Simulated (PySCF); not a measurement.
# Shifts of the heteroatoms

Bonds (- single, = double, # triple, : aromatic): C1-O2 1.416 Å, O2-C3 1.341 Å, C3-C4 1.500 Å, C3=O5 1.202 Å. C1 carries H6, H7, H8; C4 carries H9, H10, H11.

Computed data (PySCF 2.14): PBE0-D3(BJ)/def2-SVP geometry, B3LYP/pcJ-1 coupling constants (without the spin–dipole term), shielding tensors at PBE0/pcSseg-1 (GIAO). Non-relativistic, one conformer, one averaged value for each set of equivalent atoms, in vacuum.

Question: Predict the $^{17}$O NMR data.

Answer: 
```csv
atoms,environment,σ (ppm),δ (ppm)
O5,ester carbonyl oxygen,-122.6,373.4
O2,ester alkoxy oxygen,146.3,133.6
```

Shieldings were converted by a linear fit to measured shifts: $^{17}$O: δ = 264.06 − 0.892σ (rms 13.4 ppm, 147 shifts, 14.2 ppm with the 1 outlier that the fit left out vs liquid water, solution or neat liquid). A few per cent of atoms miss by over 2 rms, more outside the fitted compound classes. Couplings are scaled by factors fitted to measured values: $^{2}J$(H,H) × 0.91 (rms 0.6 Hz); all others are unscaled and can be 10–30 % off.

Couplings (the largest are listed; each averaged over equivalent pairs; quadrupolar broadening usually hides them): $^{1}J$(O2,C3) = 36.3 Hz, $^{1}J$(C3,O5) = 29.7 Hz, $^{1}J$(C1,O2) = 20.9 Hz, $^{2}J$(O2,C4) = -21.7 Hz, $^{2}J$(O2,H6) = -6.6 Hz, $^{2}J$(C4,O5) = -2.6 Hz, $^{3}J$(O2,H9) = -3.1 Hz, $^{3}J$(C1,O5) = -2.2 Hz, $^{3}J$(O5,H9) = -1.4 Hz.

On a 300 MHz spectrometer $^{17}$O resonates near 40.7 MHz, so 1 ppm is 40.7 Hz.

Wall time of the runs with 11 atoms in the input: PBE0/pcSseg-1 NMR shielding, 7.3 s; B3LYP/pcJ-1 indirect spin-spin coupling, 14 s. They ran on one thread (processor not recorded). This isn't a like-for-like benchmark.
